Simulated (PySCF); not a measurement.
Molecule: `O=[N+](CCC)[O-]`, C$_{3}$H$_{7}$NO$_{2}$.

Atoms are numbered as in `[CH3:1][CH2:2][CH2:3][N+:4](=[O:5])[O-:6]`. Hydrogens are named by the atom that carries them.

Geometry PBE0-D3(BJ)/def2-SVP throughout; GIAO in PySCF 2.14.0 with density-fitted response routines, gas phase, one conformer, non-relativistic; equivalent atoms averaged; basis pcSseg-1.

For orientation, PBE gives these absolute shieldings σ: C3 102.2, C2 156.6, C1 167.5, N4 -121.6, O5/O6 -315.8, H(C3) 27.15, H(C2) 29.37, H(C1) 30.24 ppm.

A run gave: C3 111.6, C2 162.6, C1 172.4, N4 -101.7, O5/O6 -294.4, H(C3) 27.21, H(C2) 29.40, H(C1) 30.28 ppm (absolute shieldings σ).

Which functional was used in that run?
A. OPBE
B. LDA
C. BLYP
D. BP86
E. HF

Results:

A. N4 tells them apart best: OPBE gives -101.7, BLYP gives -133.8, BP86 gives -124.2, LDA gives -128.3, HF gives -229.2 ppm.

Run times: 6 timed runs behind this (inputs of 13 atoms) took 7.7 to 29 s of wall time each (median 27 s), on one thread of AMD EPYC 7R43. The hosts were shared with other jobs.
